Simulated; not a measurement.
A set of related cells and their volume per atom.

Cell A: BN (zinc blende, F-43m), 2 atoms in the cell, k-point mesh 16×16×16 on the run's own vectors.
```
CELL_PARAMETERS angstrom
      0.00000     1.81236     1.81236
      1.81236     0.00000     1.81236
      1.81236     1.81236     0.00000
ATOMIC_POSITIONS crystal
  B  0.00000 0.00000 0.00000
  N  0.25000 0.25000 0.25000
```

Cell B: BN (rock salt, Fm-3m), 2 atoms in the cell; this is a structure built by hand that this text hasn't matched to a measured one, k-point mesh 18×18×18 on the run's own vectors.
```yaml
crystal:
  lattice:
    - [0.00000, 1.75171, 1.75171]
    - [1.75171, 0.00000, 1.75171]
    - [1.75171, 1.75171, 0.00000]
  atoms:
    - { symbol: B, position: [0.00000, 0.00000, 0.00000] }
    - { symbol: N, position: [0.50000, 0.50000, 0.50000] }
```

Computed with an electronic-structure code (plane waves, PAW), the program's default PAW set. Each column's cells are at rest at that level. The structures are the rest points that the relaxations reached, not proven lowest. The meshes named are those of the closing points.

Values (Å³):

| system | PBE | r2SCAN (own geometry) |
|---|---|---|
| A | 5.95 | 5.88 |
| B | 5.38 | 5.32 |

With PBE the value of A exceeds that of B by 0.57 Å³. With r2SCAN (own geometry) the value of A exceeds that of B by 0.56 Å³.

The program is a code for electronic structure.
